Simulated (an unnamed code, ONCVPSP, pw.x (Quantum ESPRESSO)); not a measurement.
## pw.x on fcc Pa: one setting changed

Potential: optimised norm-conserving Vanderbilt (ONCV), ONCVPSP 4.0.1.1 (patched build), PBE; core [Xe] 4f14 5d10, reference 5f2 6s2 6p6 6d1 7s2; waves: 6s+7s: rc 2.80 bohr, ncon 4, nbas 7, qcut 4.9 1/bohr, 2 projectors; 6p: rc 2.75 bohr, ncon 4, nbas 7, qcut 4.5 1/bohr, 2 projectors, debl 2.1 Ha; 6d: rc 3.00 bohr, ncon 4, nbas 9, qcut 3 1/bohr, 1 projector; 5f: rc 2.10 bohr, ncon 4, nbas 8, qcut 8.4 1/bohr, 2 projectors, debl 2 Ha; local part: polynomial inside 1.90 bohr (lpopt 5, dvloc0 0 Ha); core correction: Teter function, fcfact 3.75, rcfact 1.45.

The reference run (k-mesh 12³, cutoffs 70/280 Ry, Fermi–Dirac 0.01 Ry, mixing_beta 0.4, conv_thr 1e-9, no spin) gives 1.03 GPa at 25.207 Å³/atom, where all-electron LAPW gives 0.66 GPa. This run, with its own iteration cap, changes nspin = 2 with starting_magnetization to 0.5.

```
&control
  calculation='scf', prefix='x', pseudo_dir='./', outdir='./tmp', tstress=.true., disk_io='none'
/
&system
  ibrav=0, nat=1, ntyp=1, ecutwfc=70, ecutrho=280, nbnd=14,
  occupations='smearing', smearing='fd', degauss=0.01, nspin=2, starting_magnetization(1)=0.5
/
&electrons
  conv_thr=1e-09, mixing_beta=0.4, electron_maxstep=70
/
ATOMIC_SPECIES
Pa 1.0 Pa.UPF
CELL_PARAMETERS angstrom
  0.00000000 2.32718221 2.32718221
  2.32718221 0.00000000 2.32718221
  2.32718221 2.32718221 0.00000000
ATOMIC_POSITIONS crystal
Pa 0.0000 0.0000 0.0000
K_POINTS automatic
12 12 12 0 0 0
```

```bash
pw.x < Pa.scf.in > Pa.scf.out
```

How does the run end?

It converges in 11 iterations; the free energy moves by +0.0 meV/atom and the pressure by +0.01 GPa. The result is that of the reference run.

```
Message from routine setup:
     using ibrav=0 with symmetry is DISCOURAGED, use correct ibrav instead
     lattice parameter (alat)  =       6.2193  a.u.
     unit-cell volume          =     170.1053 (a.u.)^3
     number of electrons       =        13.00
     number of Kohn-Sham states=           14
     kinetic-energy cutoff     =      70.0000  Ry
     charge density cutoff     =     280.0000  Ry
     scf convergence threshold =      1.0E-09
     Exchange-correlation= PBE
     atomic species   magnetization
     number of k points=    72  Fermi-Dirac smearing, width (Ry)=  0.0100
     iteration #  1     ecut=    70.00 Ry     beta= 0.40
     total energy              =     -95.98539084 Ry
     estimated scf accuracy    <       0.41658460 Ry
     total magnetization       =     1.97 Bohr mag/cell
     absolute magnetization    =     1.97 Bohr mag/cell
     iteration #  2     ecut=    70.00 Ry     beta= 0.40
     total energy              =     -96.08399689 Ry
     estimated scf accuracy    <       0.02837335 Ry
     total magnetization       =     2.01 Bohr mag/cell
     absolute magnetization    =     2.01 Bohr mag/cell
     iteration #  3     ecut=    70.00 Ry     beta= 0.40
     total energy              =     -96.12113357 Ry
     estimated scf accuracy    <       0.01788771 Ry
     total magnetization       =     1.44 Bohr mag/cell
     absolute magnetization    =     1.44 Bohr mag/cell
     iteration #  4     ecut=    70.00 Ry     beta= 0.40
     total energy              =     -96.14756016 Ry
     estimated scf accuracy    <       0.00176023 Ry
     total magnetization       =     0.34 Bohr mag/cell
     absolute magnetization    =     0.34 Bohr mag/cell
     iteration #  5     ecut=    70.00 Ry     beta= 0.40
     total energy              =     -96.14928802 Ry
     estimated scf accuracy    <       0.00052293 Ry
     total magnetization       =     0.16 Bohr mag/cell
     absolute magnetization    =     0.16 Bohr mag/cell
     iteration #  6     ecut=    70.00 Ry     beta= 0.40
     total energy              =     -96.14962360 Ry
     estimated scf accuracy    <       0.00006107 Ry
     total magnetization       =     0.07 Bohr mag/cell
     absolute magnetization    =     0.07 Bohr mag/cell
     iteration #  7     ecut=    70.00 Ry     beta= 0.40
     total energy              =     -96.14974829 Ry
     estimated scf accuracy    <       0.00004358 Ry
     total magnetization       =    -0.00 Bohr mag/cell
     absolute magnetization    =     0.01 Bohr mag/cell
     iteration #  8     ecut=    70.00 Ry     beta= 0.40
     total energy              =     -96.14976811 Ry
     estimated scf accuracy    <       0.00001294 Ry
     total magnetization       =    -0.03 Bohr mag/cell
     absolute magnetization    =     0.03 Bohr mag/cell
     iteration #  9     ecut=    70.00 Ry     beta= 0.40
     total energy              =     -96.14978694 Ry
     estimated scf accuracy    <       0.00000009 Ry
     total magnetization       =     0.00 Bohr mag/cell
     absolute magnetization    =     0.00 Bohr mag/cell
     iteration # 10     ecut=    70.00 Ry     beta= 0.40
     total energy              =     -96.14978737 Ry
     estimated scf accuracy    <       0.00000002 Ry
     total magnetization       =    -0.00 Bohr mag/cell
     absolute magnetization    =     0.00 Bohr mag/cell
     iteration # 11     ecut=    70.00 Ry     beta= 0.40
     the Fermi energy is    20.1481 ev
!    total energy              =     -96.14978740 Ry
     estimated scf accuracy    <          4.3E-10 Ry
     smearing contrib. (-TS)   =      -0.00811014 Ry
     The total energy is F=E-TS. E is the sum of the following terms:
     one-electron contribution =       6.66634247 Ry
     hartree contribution      =       6.99606677 Ry
     xc contribution           =     -21.70858565 Ry
     ewald contribution        =     -88.09550084 Ry
     total magnetization       =    -0.00 Bohr mag/cell
     absolute magnetization    =     0.00 Bohr mag/cell
     convergence has been achieved in  11 iterations
          total   stress  (Ry/bohr**3)                   (kbar)     P=       10.40
     Message from routine punch:
     Nothing written, as per user request (disk_io='none')
```

The run took about 1.9 min on one core of a shared host (Neoverse-N1, 64 threads, 124 GiB, load 58).

The version of Quantum ESPRESSO was 7.5.
